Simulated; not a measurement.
# HNOSi: molecular dynamics

The plan is to follow the molecule's vibrations and see whether its bonds hold. The start is relaxed first. Runs: 400 steps of 1 fs at constant energy, with velocities drawn for 300 K; 400 steps of 0.5 fs at constant energy, with velocities drawn for 500 K. SMILES of the start: N#[Si]O.

Method: RKS PBE0/def2-SVP.

## Step 1: The system as given

Bond lengths: N1–Si2 1.555 Å, Si2–O3 1.581 Å, O3–H4 0.952 Å. Angles: N1–Si2–O3 175.1°, Si2–O3–H4 135.3°.

Structure file:

```xyz
4

N    -1.9714    0.6212    0.5501
Si   -0.5263    0.1582    0.2090
O     0.9569   -0.3464   -0.0063
H     1.5408   -0.4330   -0.7528
```

## Step 2: Preparing the start

input.yaml

```yaml
crystal:
  periodic: [false, false, false]
  atoms:
    - { symbol: "N", position_ang: [-1.97138, 0.62116, 0.55007] }
    - { symbol: Si, position_ang: [-0.52629, 0.15821, 0.20903] }
    - { symbol: O, position_ang: [0.95687, -0.34639, -0.00629] }
    - { symbol: H, position_ang: [1.54081, -0.43298, -0.7528] }
basis:
  gaussian: { orbitals: def2-SVP }
hamiltonian:
  xc: pbe0
relax:
  f_tol: 0.02
  max_steps: 40
scf:
  lower_state_search: "off"
```

Launch:

```
> dft run input.yaml --threads 1 --pin off --max-ram 2048MiB --backend cpu --events-out ev --progress --plain --runs-dir out
```

Standard output, shortened:

```text
Warning: RAYON_NUM_THREADS=1 ignored (pool sized by the plan → 1); use --threads N
[...]
Functional definition: PBE0
[...]
523 factors; integrals over basis functions are off by at most 2.6e-4 eV
[...]
mean field -11415.27665035 eV, -419.5036793480 hartree, gradient 1.7e-6 eV, S^2 0.000000; 0 other end points of the search recorded, 0 dependent functions left out
[...]
reference -11415.27666826 eV, -419.5036800060 hartree; 15, 15 occupied and 36, 36 virtual orbitals, 523 factors
relax step   1: F+E_penalty+E_count = -11415.27665035 eV  Δ(F+E_penalty+E_count) = +0.000e0 eV  max|allowed force component| = 1.200e0 eV/Å  Δτ_max = 0.0000 Å  (16 SCF iters, accepted)
[...]
relax step   6: F+E_penalty+E_count = -11415.35212790 eV  Δ(F+E_penalty+E_count) = -2.434e-3 eV  max|allowed force component| = 2.897e-2 eV/Å  Δτ_max = 0.0288 Å  (16 SCF iters, accepted)
[...]
relax step   7: F+E_penalty+E_count = -11415.35215388 eV  Δ(F+E_penalty+E_count) = -2.599e-5 eV  max|allowed force component| = 1.148e-3 eV/Å  Δτ_max = 0.0022 Å  (15 SCF iters, accepted)
Total energy: -11415.35217163 eV, -419.5064547037 hartree
Atom 0 at    -1.966397     0.634689     0.466303 Å, force    -0.000337     0.000124    -0.000433 eV/Å
Atom 1 at    -0.495590     0.132455     0.281737 Å, force     0.001148    -0.000400     0.000730 eV/Å
Atom 2 at     1.039802    -0.388360     0.069306 Å, force    -0.000720     0.000245    -0.000321 eV/Å
Atom 3 at     1.422195    -0.378783    -0.817335 Å, force    -0.000091     0.000031     0.000024 eV/Å
Dipole moment:     0.913566    -0.259056    -0.431110 e Å
Checks for a lower state left out: stability, starts, cluster_reference, orbital_swaps, neighbouring_geometries, increment
```

It took 11 s on 1 thread of Arm Neoverse N1, shared host; peak memory 0.11 GiB.

Relaxation path:

| step | energy from step 1 (eV) | largest force component (eV/Å) |
| --- | --- | --- |
| 1 | 0.0000 | 1.2001 |
| 2 | -0.0243 | 0.8401 |
| 3 | -0.0432 | 0.2508 |
| 4 | -0.0564 | 0.2971 |
| 5 | -0.0730 | 0.3085 |
| 6 | -0.0755 | 0.0290 |
| 7 | -0.0755 | 0.0011 |

Step 1 is the start.

After: Bond lengths: N1–Si2 1.565 Å, Si2–O3 1.635 Å, O3–H4 0.966 Å. Angles: N1–Si2–O3 179.3°, Si2–O3–H4 119.2°.

## Step 3: Run 1

400 steps of 1 fs at constant energy, with velocities drawn for 300 K, from the relaxed start. H is given a mass of 3.016 u.

input.yaml

```yaml
crystal:
  periodic: [false, false, false]
  atoms:
    - { symbol: "N", position_ang: [-1.966397, 0.634689, 0.466303] }
    - { symbol: Si, position_ang: [-0.49559, 0.132455, 0.281737] }
    - { symbol: O, position_ang: [1.039802, -0.38836, 0.069306] }
    - { symbol: H, position_ang: [1.422195, -0.378783, -0.817335] }
basis:
  gaussian: { orbitals: def2-SVP }
hamiltonian:
  xc: pbe0
md:
  timestep: 1.0
  n_steps: 400
  ensemble: nve
  temperature: 300.0
  initial_velocities: maxwell_boltzmann
  seed: 553425
  masses: [{ species: H, mass: 3.016 }]
scf:
  lower_state_search: "off"
```

Launch:

```
> dft run input.yaml --threads 1 --pin off --max-ram 2048MiB --backend cpu --events-out ev --progress --plain --runs-dir out
```

Standard output, shortened:

```text
Warning: RAYON_NUM_THREADS=1 ignored (pool sized by the plan → 1); use --threads N
[...]
[... 1 set-up line as earlier in the session ...]
[...]
524 factors; integrals over basis functions are off by at most 2.7e-4 eV
[...]
mean field -11415.35215289 eV, -419.5064540152 hartree, gradient 9.6e-7 eV, S^2 0.000000; 0 other end points of the search recorded, 0 dependent functions left out
[...]
reference -11415.35217061 eV, -419.5064546662 hartree; 15, 15 occupied and 36, 36 virtual orbitals, 524 factors
md step     0: t =     0.00 fs  T =   300.0 K  F+E_penalty+E_count = -11415.35215289 eV  E_kin = 0.077556 eV  conserved = -11415.27459689 eV  (16 SCF iters)
[...]
md step    20: t =    20.00 fs  T =   179.7 K  F+E_penalty+E_count = -11415.32077380 eV  E_kin = 0.046455 eV  conserved = -11415.27431846 eV  (17 SCF iters)
[...]
md step    40: t =    40.00 fs  T =   225.9 K  F+E_penalty+E_count = -11415.33252925 eV  E_kin = 0.058405 eV  conserved = -11415.27412377 eV  (16 SCF iters)
[...]
md step    60: t =    60.00 fs  T =   139.8 K  F+E_penalty+E_count = -11415.30979410 eV  E_kin = 0.036132 eV  conserved = -11415.27366188 eV  (17 SCF iters)
[...]
md step    78: t =    78.00 fs  T =   191.5 K  F+E_penalty+E_count = -11415.32358467 eV  E_kin = 0.049517 eV  conserved = -11415.27406802 eV  (17 SCF iters)
md step    79: t =    79.00 fs  T =   169.7 K  F+E_penalty+E_count = -11415.31759023 eV  E_kin = 0.043872 eV  conserved = -11415.27371783 eV  (17 SCF iters)
```

## Step 4: More of the same log: dynamics from the start

The log, continued, shortened:

```text
md step    80: t =    80.00 fs  T =   160.4 K  F+E_penalty+E_count = -11415.31503003 eV  E_kin = 0.041465 eV  conserved = -11415.27356469 eV  (17 SCF iters)
[...]
md step   105: t =   105.00 fs  T =   257.8 K  F+E_penalty+E_count = -11415.34102979 eV  E_kin = 0.066644 eV  conserved = -11415.27438583 eV  (17 SCF iters)
[...]
md step   130: t =   130.00 fs  T =    89.4 K  F+E_penalty+E_count = -11415.29683912 eV  E_kin = 0.023117 eV  conserved = -11415.27372198 eV  (17 SCF iters)
[...]
md step   155: t =   155.00 fs  T =    86.3 K  F+E_penalty+E_count = -11415.29620451 eV  E_kin = 0.022301 eV  conserved = -11415.27390348 eV  (16 SCF iters)
[...]
md step   180: t =   180.00 fs  T =   172.4 K  F+E_penalty+E_count = -11415.31875279 eV  E_kin = 0.044562 eV  conserved = -11415.27419052 eV  (17 SCF iters)
md step   181: t =   181.00 fs  T =   195.0 K  F+E_penalty+E_count = -11415.32479508 eV  E_kin = 0.050414 eV  conserved = -11415.27438106 eV  (17 SCF iters)
md step   182: t =   182.00 fs  T =   193.6 K  F+E_penalty+E_count = -11415.32426828 eV  E_kin = 0.050039 eV  conserved = -11415.27422882 eV  (17 SCF iters)
```

## Step 5: More of the same log: dynamics from the start

Output, continued, shortened:

```text
md step   183: t =   183.00 fs  T =   177.5 K  F+E_penalty+E_count = -11415.31970166 eV  E_kin = 0.045900 eV  conserved = -11415.27380159 eV  (17 SCF iters)
[...]
md step   205: t =   205.00 fs  T =   130.7 K  F+E_penalty+E_count = -11415.30737570 eV  E_kin = 0.033798 eV  conserved = -11415.27357813 eV  (17 SCF iters)
[...]
md step   227: t =   227.00 fs  T =   220.5 K  F+E_penalty+E_count = -11415.33074982 eV  E_kin = 0.057016 eV  conserved = -11415.27373429 eV  (16 SCF iters)
[...]
md step   249: t =   249.00 fs  T =   176.1 K  F+E_penalty+E_count = -11415.31964258 eV  E_kin = 0.045531 eV  conserved = -11415.27411127 eV  (17 SCF iters)
[...]
md step   399: t =   399.00 fs  T =    84.5 K  F+E_penalty+E_count = -11415.29548035 eV  E_kin = 0.021855 eV  conserved = -11415.27362556 eV  (17 SCF iters)
[...]
md step   400: t =   400.00 fs  T =    68.5 K  F+E_penalty+E_count = -11415.29117205 eV  E_kin = 0.017706 eV  conserved = -11415.27346644 eV  (17 SCF iters)
Total energy: -11415.29118983 eV, -419.5042136640 hartree
Atom 0 at    -1.950025     0.593864     0.515114 Å, force    -1.378305     0.445069     0.212841 eV/Å
Atom 1 at    -0.497566     0.162147     0.241438 Å, force     0.767626    -0.277454    -0.208123 eV/Å
Atom 2 at     1.014533    -0.361764     0.083343 Å, force     1.383195    -0.527439    -0.998497 eV/Å
Atom 3 at     1.498601    -0.606761    -0.743223 Å, force    -0.772516     0.359825     0.993780 eV/Å
Dipole moment:     0.982167    -0.337185    -0.468881 e Å
Checks for a lower state left out: stability, starts, cluster_reference, orbital_swaps, neighbouring_geometries, increment
```

Wall time 6.8 min (1 thread of Arm Neoverse N1, shared host); peak memory 0.089 GiB.

## Step 6: What the atoms did

One step in 16; energies are changes from step 0:

| time (fs) | T (K) | potential energy change (meV/atom) | total energy change (meV/atom) |
| --- | --- | --- | --- |
| 0.0 | 300 | 0.0 | 0.00 |
| 16.0 | 125 | 11.5 | 0.19 |
| 32.0 | 63 | 15.6 | 0.28 |
| 48.0 | 146 | 10.0 | 0.06 |
| 64.0 | 223 | 5.1 | 0.09 |
| 80.0 | 160 | 9.3 | 0.26 |
| 96.0 | 91 | 13.7 | 0.18 |
| 112.0 | 177 | 8.0 | 0.06 |
| 128.0 | 126 | 11.5 | 0.24 |
| 144.0 | 192 | 7.2 | 0.20 |
| 160.0 | 158 | 9.2 | 0.04 |
| 176.0 | 98 | 13.2 | 0.21 |
| 192.0 | 128 | 11.4 | 0.24 |
| 208.0 | 175 | 8.2 | 0.10 |
| 224.0 | 224 | 5.0 | 0.09 |
| 240.0 | 81 | 14.4 | 0.28 |
| 256.0 | 153 | 9.6 | 0.11 |
| 272.0 | 158 | 9.3 | 0.11 |
| 288.0 | 167 | 8.8 | 0.21 |
| 304.0 | 135 | 10.9 | 0.22 |
| 320.0 | 104 | 12.8 | 0.08 |
| 336.0 | 180 | 7.9 | 0.19 |
| 352.0 | 157 | 9.5 | 0.24 |
| 368.0 | 209 | 5.9 | 0.04 |
| 384.0 | 83 | 14.2 | 0.16 |
| 400.0 | 68 | 15.2 | 0.28 |

time (fs), T (K) and a bar:
```
      0.0        300 ##############################
     17.0        106 #######
     35.0        180 ################
     52.0         45 
     70.0        133 ###########
     87.0        130 ##########
    104.0        274 ###########################
    122.0        149 ############
    139.0        204 ###################
    157.0         42 
    174.0        125 ##########
    191.0        150 #############
    209.0        182 ################
    226.0        209 ###################
    243.0        150 #############
    261.0        113 ########
    278.0        128 ##########
    296.0        118 #########
    313.0        191 #################
    330.0        185 #################
    348.0        161 ##############
    365.0        117 #########
    383.0        117 #########
    400.0         68 ###
```

Maxima of the velocity power spectrum (cm⁻¹, relative height; resolution about 170 cm⁻¹): 150 (30), 440 (69), 810 (100), 1310 (50), 2400 (76).

## Step 7: Snapshots as a file

Extended XYZ, with forces in eV/Å:

```xyz
4
time_fs=50.0 T=103 dE=0.0514
N    -1.990    0.623    0.414    0.528   -0.129    0.011
Si   -0.489    0.151    0.326    0.453   -0.287   -0.149
O     1.067   -0.423    0.051   -0.870    0.570   -0.737
H     1.325   -0.316   -0.895   -0.112   -0.154    0.874
4
time_fs=100.0 T=177 dE=0.0327
N    -1.974    0.646    0.450    0.046   -0.034    0.031
Si   -0.504    0.126    0.304    0.860   -0.232   -0.311
O     1.055   -0.381    0.044   -1.268    0.245    1.409
H     1.459   -0.411   -0.808    0.361    0.021   -1.129
4
time_fs=150.0 T=136 dE=0.0433
N    -1.939    0.641    0.512   -0.862    0.278    0.106
Si   -0.506    0.119    0.241    0.071    0.006   -0.023
O     1.022   -0.357    0.093    1.465   -0.429   -1.167
H     1.493   -0.452   -0.773   -0.674    0.145    1.084
4
time_fs=200.0 T=133 dE=0.0437
N    -1.947    0.607    0.498   -0.923    0.316    0.097
Si   -0.490    0.150    0.243    0.124   -0.072    0.212
O     1.032   -0.385    0.105    0.215   -0.099    0.573
H     1.327   -0.424   -0.796    0.585   -0.145   -0.882
4
time_fs=250.0 T=209 dE=0.0235
N    -1.979    0.610    0.427   -0.250    0.104    0.087
Si   -0.490    0.154    0.324    0.737   -0.300   -0.377
O     1.036   -0.381    0.034   -0.144    0.079    0.043
H     1.445   -0.510   -0.837   -0.343    0.117    0.248
4
time_fs=300.0 T=175 dE=0.0326
N    -1.978    0.642    0.422   -0.048   -0.009    0.061
Si   -0.503    0.127    0.326    1.158   -0.315   -0.394
O     1.072   -0.360    0.041   -0.809    0.199   -0.172
H     1.375   -0.512   -0.875   -0.301    0.124    0.505
4
time_fs=350.0 T=150 dE=0.0394
N    -1.960    0.632    0.490   -0.628    0.192    0.055
Si   -0.509    0.131    0.255    1.375   -0.386    0.025
O     1.079   -0.356    0.094   -1.189    0.428    0.865
H     1.311   -0.524   -0.811    0.442   -0.234   -0.945
4
time_fs=400.0 T=68 dE=0.0610
N    -1.950    0.594    0.515   -1.378    0.445    0.213
Si   -0.498    0.162    0.241    0.768   -0.278   -0.208
O     1.014   -0.362    0.083    1.383   -0.527   -0.999
H     1.499   -0.607   -0.743   -0.772    0.360    0.994
```

Reading of run 1. The temperature starts at 300 K and averages 150 K in the second half, where it ranges from 30 to 253 K. About half is expected from a start at a minimum: kinetic energy passes into potential energy until both shares match. The total energy strays from its start by at most 0.34 meV/atom, 3.5 % of the mean kinetic energy, fair for a step of 1 fs. The bonding pattern survives the run.

(Part 1 of 2 ends here.)
